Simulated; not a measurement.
# How the elastic constant C11 of rock-salt MgSe moves with the method

No measured value is used here.

```json
[
 {"level (code)": "LDA", "value (GPa)": "136", "cell (Å³/atom)": "19.59"},
 {"level (code)": "PBE", "value (GPa)": "?", "cell (Å³/atom)": "20.89"},
 {"level (code)": "r²SCAN", "value (GPa)": "125", "cell (Å³/atom)": "20.48"},
 {"level (code)": "B3LYP (VWN-RPA form)", "value (GPa)": "107", "cell (Å³/atom)": "21.09"},
 {"level (code)": "PBE0", "value (GPa)": "125", "cell (Å³/atom)": "20.42"},
 {"level (code)": "r²SCANh", "value (GPa)": "?", "cell (Å³/atom)": "20.39"},
 {"level (code)": "Hartree–Fock", "value (GPa)": "104", "cell (Å³/atom)": "21.63"}
]
```

Task: Fill in the missing entries.

Result: 
- PBE, value (GPa): 114
- r²SCANh, value (GPa): 127

Each level is taken at its own relaxed cell. Cutoffs and k meshes differ between the levels. The program's density-functional and Hartree–Fock values are scalar-relativistic unless marked +SOC, with PAW data made under PBE.
